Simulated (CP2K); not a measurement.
# C2H4S (thiirane) at DFTB2

Aim: the vertical ionisation energy of C2H4S (thiirane) at DFTB2, from 2 runs. 

Program for the calculation: CP2K 2026.2.

1 further run of the same task is left out (set aside as unsound or not needed).

## 1. The system as given

C2H4S has 7 atoms, charge 0, and is taken as a singlet. SMILES: `C1CS1`. The coordinates come from a PBE0-D4/def2-TZVP relaxation.

Bond lengths: C1–C2 1.478 Å, C1–S3 1.802 Å, C2–S3 1.802 Å, C1–H4 1.084 Å, C1–H5 1.084 Å, C2–H6 1.084 Å, C2–H7 1.084 Å. Some angles: C1–C2–S3 65.8°, C2–C1–S3 65.8°, C1–S3–C2 48.4°, C1–C2–H6 118.1°, C1–C2–H7 118.1°, S3–C2–H6 115.4°, S3–C2–H7 115.4°, C2–C1–H4 118.1°, C2–C1–H5 118.1°, S3–C1–H4 115.4°.

## 2. The energy at DFTB2

job.inp

```
&GLOBAL
    PROJECT job
    RUN_TYPE ENERGY
    PRINT_LEVEL MEDIUM
&END GLOBAL

&FORCE_EVAL
    METHOD QS
    &DFT
        &QS
            METHOD DFTB
            EPS_DEFAULT 1.0E-10
            &DFTB
                SELF_CONSISTENT T
                &PARAMETER
                    PARAM_FILE_PATH DFTB/scc
                    PARAM_FILE_NAME scc_parameter
                    UFF_FORCE_FIELD uff_table
                &END PARAMETER
            &END DFTB
        &END QS
        &POISSON
            PERIODIC NONE
            POISSON_SOLVER ANALYTIC
        &END POISSON
        # self-consistent field
        &SCF
            SCF_GUESS ATOMIC
            EPS_SCF 1.0E-06
            MAX_SCF 40
            &OT
                MINIMIZER DIIS
                PRECONDITIONER FULL_ALL
            &END OT
            &OUTER_SCF
                EPS_SCF 1.0E-06
                MAX_SCF 8
            &END OUTER_SCF
        &END SCF
        # extra output
        &PRINT
            &MOMENTS
                PERIODIC F
                REFERENCE COM
                MAX_MOMENT 1
            &END MOMENTS
            &MO_CUBES
                NLUMO 5
                NHOMO -1
                WRITE_CUBE F
            &END MO_CUBES
            &HIRSHFELD OFF
            &END HIRSHFELD
        &END PRINT
    &END DFT
    &SUBSYS
        &CELL
            ABC 14.5 14 14.5
            PERIODIC NONE
        &END CELL
        &COORD
            UNIT bohr
            C     -0.9746640     0.2333434    -0.9829977
            C      1.1352719    -0.0681813     0.8229190
            S     -1.6971819    -1.7453510     1.6914561
            H     -0.8479957    -0.7340263    -2.7841902
            H     -1.9502918     2.0338177    -1.0342093
            H      1.6162828     1.5241019     2.0184921
            H      2.7185789    -1.2437232     0.2684923
        &END COORD
        &TOPOLOGY
            &CENTER_COORDINATES
            &END CENTER_COORDINATES
        &END TOPOLOGY
    &END SUBSYS
&END FORCE_EVAL
```

Run with:

```
$ OMP_NUM_THREADS=1 cp2k.psmp -i job.inp > job.out 2>&1
```

Output:

```text
CP2K| version string:                                       CP2K version 2026.2
[...]
 GLOBAL| Method name                                                        CP2K
[...]
 GLOBAL| Run type                                                         ENERGY
[...]
                             - Atoms:                                          7
[...]
                             - Spherical basis functions:                     21
[...]
 Number of electrons:                                                         18
[...]
     1 OT DIIS     0.15E+00    0.0     0.44268071        -5.4286273698 -5.43E+00
[...]
    35 OT DIIS     0.15E+00    0.0     0.00000080        -7.3335118278 -1.45E-11
  *** SCF run converged in    35 steps ***
[...]
 TB_DIPOLE| Moment [Debye]          0.96746405       0.99492081      -0.96419370
 TB_DIPOLE| Derivative [a.u.]       0.00000000       0.00000000       0.00000000
 *** WARNING in qs_scf_post_tb.F:608 :: Printing of MO cube files not ***
 *** implemented for TB methods.                                      ***
 ENERGY| Total FORCE_EVAL ( QS ) energy [hartree]             -7.333511827775223
[...]
```

Run time: 0.52 s. Hardware: 1 thread of Arm Neoverse V1, shared host.

## 3. The doublet cation at the same level

molecule.inp

```
&GLOBAL
  PROJECT_NAME molecule
  RUN_TYPE ENERGY
  PRINT_LEVEL MEDIUM
&END GLOBAL

&FORCE_EVAL
  METHOD Quickstep
  &DFT
    CHARGE 1
    MULTIPLICITY 2
    SPIN_POLARIZED T
    &QS
      METHOD DFTB
      EPS_DEFAULT 1.0E-10
      &DFTB
        SELF_CONSISTENT T
        &PARAMETER
          PARAM_FILE_PATH DFTB/scc
          PARAM_FILE_NAME scc_parameter
          UFF_FORCE_FIELD uff_table
        &END PARAMETER
      &END DFTB
    &END QS
    &POISSON
      PERIODIC NONE
      POISSON_SOLVER ANALYTIC
    &END POISSON
    &SCF
      SCF_GUESS ATOMIC
      EPS_SCF 1.0E-06
      MAX_SCF 40
      &OT
        MINIMIZER DIIS
        PRECONDITIONER FULL_ALL
      &END OT
      &OUTER_SCF
        EPS_SCF 1.0E-06
        MAX_SCF 8
      &END OUTER_SCF
    &END SCF
    &PRINT
      &MOMENTS
        PERIODIC F
        REFERENCE COM
        MAX_MOMENT 1
      &END MOMENTS
      &MO_CUBES
        NLUMO 5
        NHOMO -1
        WRITE_CUBE F
      &END MO_CUBES
      &HIRSHFELD OFF
      &END HIRSHFELD
    &END PRINT
  &END DFT
  &SUBSYS
    &CELL
      ABC 14.5 14 14.5
      PERIODIC NONE
    &END CELL
    &COORD
      UNIT bohr
      C     -0.9746640     0.2333434    -0.9829977
      C      1.1352719    -0.0681813     0.8229190
      S     -1.6971819    -1.7453510     1.6914561
      H     -0.8479957    -0.7340263    -2.7841902
      H     -1.9502918     2.0338177    -1.0342093
      H      1.6162828     1.5241019     2.0184921
      H      2.7185789    -1.2437232     0.2684923
    &END COORD
    &TOPOLOGY
      &CENTER_COORDINATES
      &END CENTER_COORDINATES
    &END TOPOLOGY
  &END SUBSYS
&END FORCE_EVAL
```

Run with:

```
$ OMP_NUM_THREADS=1 cp2k.psmp -i molecule.inp -o molecule.out
```

Output:

```text
CP2K| version string:                                       CP2K version 2026.2
[...]
 GLOBAL| Method name                                                        CP2K
[...]
 GLOBAL| Run type                                                         ENERGY
[...]
                             - Atoms:                                          7
[...]
                             - Spherical basis functions:                     21
[...]
 Number of electrons:                                                          9
[...]
     1 OT DIIS     0.15E+00    0.0     0.22413050        -5.0571491469 -5.06E+00
[...]
     7 OT DIIS     0.15E+00    0.0     0.00000087        -6.9718365397 -1.34E-09
  *** SCF run converged in     7 steps ***
[...]
 TB_DIPOLE| Moment [Debye]          0.95138615       0.97840087      -0.94820921
 TB_DIPOLE| Derivative [a.u.]       0.00000000       0.00000000       0.00000000
 *** WARNING in qs_scf_post_tb.F:608 :: Printing of MO cube files not ***
 *** implemented for TB methods.                                      ***
 ENERGY| Total FORCE_EVAL ( QS ) energy [hartree]             -6.971836539690551
[...]
```

Wall time 0.99 s (1 thread of Arm Neoverse V1, shared host).

## 4. Summary of results

Level: DFTB2.

| quantity | value |
| --- | --- |
| singlet C2H4S: total energy | -7.33351 Eh |
| singlet C2H4S: dipole moment (from atomic charges alone) | 1.69 D |
| doublet cation: total energy | -6.97184 Eh |
| vertical ionisation energy (to the doublet cation) | 9.842 eV |

What this shows: The vertical ionisation energy comes to 9.84 eV (227 kcal/mol). The dipole (singlet C2H4S) comes from point charges on the atoms alone, without atomic dipoles, so it is partial.
